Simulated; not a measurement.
# HLi (charge +1): rigid scan of one bond length

The task is a rigid scan of one bond length, for HLi (charge +1).

Computed with the Python package of the program. Level of theory: B3LYP/cc-pVDZ.

## 1. The structure

Bond lengths: Li1–H2 1.705 Å.

No structure file is read: the coordinates are typed or built in the script.

## 2. Script

scan_hli.py reads:

```python
# -*- coding: utf-8 -*-
'''Potential curve of HLi(+) along one bond.'''

import logging
import sys

import dft as az
import numpy as np

logging.basicConfig(stream=sys.stdout, format='%(name)s: %(message)s')
logger = logging.getLogger('run')
logger.setLevel(logging.INFO)


def main():
    geometry_ang = [
        ('Li', (0.0, 0.0, 0.0)),
        ('H', (0.0, 0.0, 1.705)),
    ]
    molecule = az.Crystal.molecule()
    for symbol, xyz in geometry_ang:
        molecule = molecule.atom(symbol, xyz)

    symbols = [site.symbol for site in molecule.cartesian_sites]
    start = np.array([site.position_ang for site in molecule.cartesian_sites])
    axis = (start[1] - start[0]) / np.linalg.norm(start[1] - start[0])
    moving = [1]
    lengths, energies = [1.45, 1.57, 1.7, 1.88, 2.13, 2.56, 3.07, 3.75], []
    for length in lengths:
        xyz = start.copy()
        xyz[moving] += (length - np.linalg.norm(start[1] - start[0])) * axis
        point = az.Crystal.molecule()
        for symbol, place in zip(symbols, xyz):
            point = point.atom(symbol, place.tolist())
        model = point.calculation()
        model = model.basis(gaussian='cc-pVDZ').functional('b3lyp')
        model = model.charge(1)
        model = model.spin('collinear', total=1).scf(lower_state_search='off')
        rep = model.run().report
        energies.append(rep['free_energy_ev'])
        logger.info(f'r = {length:6.3f} A  E = {energies[-1]:.5f} eV  <S^2> = {abs(rep["mean_field"]["state"]["spin_squared"]):.3f}')

    print('energy above the lowest point (eV):', [round(e - min(energies), 3) for e in energies])


if __name__ == '__main__':
    main()
```

## 3. Running it

Launch:

```console
$ python scan_hli.py
```

The program printed:

```text
run: r =  1.450 A  E = -211.38977 eV  <S^2> = 0.750
run: r =  1.570 A  E = -211.64357 eV  <S^2> = 0.750
run: r =  1.700 A  E = -211.82002 eV  <S^2> = 0.750
run: r =  1.880 A  E = -211.95530 eV  <S^2> = 0.750
run: r =  2.130 A  E = -212.02453 eV  <S^2> = 0.750
run: r =  2.560 A  E = -212.01320 eV  <S^2> = 0.750
run: r =  3.070 A  E = -211.95827 eV  <S^2> = 0.750
run: r =  3.750 A  E = -211.91193 eV  <S^2> = 0.750
energy above the lowest point (eV): [0.635, 0.381, 0.205, 0.069, 0.0, 0.011, 0.066, 0.113]
```

It took 2.1 s on 1 thread of Arm Neoverse V1, shared host; peak memory 0.14 GiB.

Lines on the test bed's own set-up are left out of the output.

A comment line of the script is reworded here; the code is as run.

## 4. Run by run

One row for each of the 8 runs:

```tsv
run	distance (Å)	energy from run 5 (eV)	<S²>	SCF cycles	CPU time (s)
1	1.45	0.6348	0.75	11	0.18
2	1.57	0.3810	0.75	11	0.18
3	1.70	0.2045	0.75	11	0.18
4	1.88	0.0692	0.75	11	0.18
5	2.13	0.0000	0.75	13	0.21
6	2.56	0.0113	0.75	13	0.21
7	3.07	0.0663	0.75	13	0.2
8	3.75	0.1126	0.75	13	0.2
```

## 5. What came out

| quantity | value |
| --- | --- |
| runs compared | 8 |
| range of energy | 0.635 eV |
| lowest point, distance (Å) | 2.13 |

In words: The lowest point is at 2.130 Å. At the shortest distance (1.45 Å) the energy is 0.63 eV higher, at the longest (3.75 Å) 0.11 eV. Caveats:
- The species is open-shell (spin multiplicity 2).
- b3lyp holds the VWN-RPA fit, as in Gaussian; the form of ORCA and Turbomole is b3lyp5.
